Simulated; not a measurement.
Input:

```yaml
crystal:
  periodic: [false, false, false]
  atoms:
    - { symbol: "N", position_ang: [-0.90231, -0.1493, -0.61642] }
    - { symbol: Si, position_ang: [0.61229, -0.14124, 0.32874] }
    - { symbol: O, position_ang: [0.6599, -1.17692, 1.45994] }
    - { symbol: H, position_ang: [-1.06265, 0.70863, -1.12853] }
    - { symbol: H, position_ang: [-1.70347, -0.29078, -0.01644] }
    - { symbol: H, position_ang: [0.78943, 1.30908, 0.76655] }
    - { symbol: H, position_ang: [-0.37602, -0.82036, -1.21165] }
total_charge: -1
basis:
  gaussian: { orbitals: def2-SVP }
hamiltonian:
  xc: b3lyp
relax:
  f_tol: 0.02
  max_steps: 50
```

Command:

```bash
$ dft run input.yaml --threads 1 --pin off --max-ram 2048MiB --backend cpu --events-out ev --progress --plain --runs-dir out
```

Hardware: 1 thread of AMD EPYC (Zen 3), with other jobs on the host.

Problem. Roughly how long does this run take, and how much memory?

Solution. 2.3 min, with a peak of 0.14 GiB, for 44 ionic steps.
